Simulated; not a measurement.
## A rate constant, worked out

An elementary step of C3H8O, singlet (C₃H₈O (CCOC) → CH₄O ([CH3][OH]) + C₂H₄ (C=C); O–C, C–H broken or loosened, O–H formed or tightened). The start structure is the reactant molecule, and the electronic barrier above it is 3.028 eV by CCSD(T) at an estimated basis limit (MP2 extrapolated from triple and quadruple zeta, plus CCSD(T) − MP2 in triple zeta). Program: an electronic-structure code. Basis: def2-TZVPP and def2-QZVPP. Cores are frozen in the correlated methods. Extrapolation: Hartree–Fock as exp(−7.88 √X), correlation as X^−2.97. Harmonic wavenumbers at PBE0-D4/def2-TZVP, in cm⁻¹:

Start: 98, 199, 250, 377, 466, 801, 868, 1020, 1098, 1142, 1177, 1214, 1239, 1336, 1385, 1410, 1466, 1475, 1482, 1487, 1501, 1508, 2984, 2991, 3044, 3055, 3089, 3128, 3131, 3136.

Saddle: 1848i, 119, 184, 263, 453, 529, 567, 800, 822, 987, 1067, 1155, 1162, 1179, 1233, 1251, 1378, 1450, 1458, 1483, 1492, 1523, 1664, 2986, 3071, 3105, 3133, 3153, 3220, 3246.

Q: Work out the transition-state-theory rate constant at 600 K from these numbers alone (harmonic vibrations; rotation, path degeneracy and anharmonicity left out), and the Wigner tunnelling factor. Use 1 cm⁻¹ = 1.2398 × 10⁻⁴ eV and k_B = 8.617 × 10⁻⁵ eV/K.

A: Zero-point energies, half the sums: start 47557/2 cm⁻¹ = 2.9482 eV; saddle, real modes only, 44133/2 cm⁻¹ = 2.7359 eV.
Barrier with zero-point energy: 3.028 + 2.7359 − 2.9482 = 2.8157 eV.
k_BT = 0.05170 eV, so the barrier is 54.46 k_BT.
Vibrational partition functions from the zero-point level, ln q = −Σ ln(1 − exp(−hν/k_BT)): start 5.228, saddle 5.210.
k = (k_BT/h) exp(ln q‡ − ln q) exp(−E0/k_BT), with log₁₀(k_BT/h in s⁻¹) = 13.10: log₁₀ k = 13.10 + (-0.018 − 54.46)/2.3026 = -10.56, so k ≈ 3 × 10^(-11) s⁻¹.
Wigner factor: 1 + (hν‡/k_BT)²/24 = 1 + (4.43)²/24 = 1.82, too large for this simple formula to be trusted. A change of 1 kcal/mol (0.043 eV) in the barrier would change k by a factor of 2.3 at this temperature.

The T1 diagnostic stays at or below 0.017.

Labels in which every atom is bracketed show which atoms are joined, not bond orders.

For scale, one of the runs: CCSD(T)/def2-TZVPP, 236 basis functions (an equivalent command: `dft run in.yaml --threads 4`). Hardware: 4 CPU threads, shared host. Wall time 100 s; peak host memory 4.6 GiB.
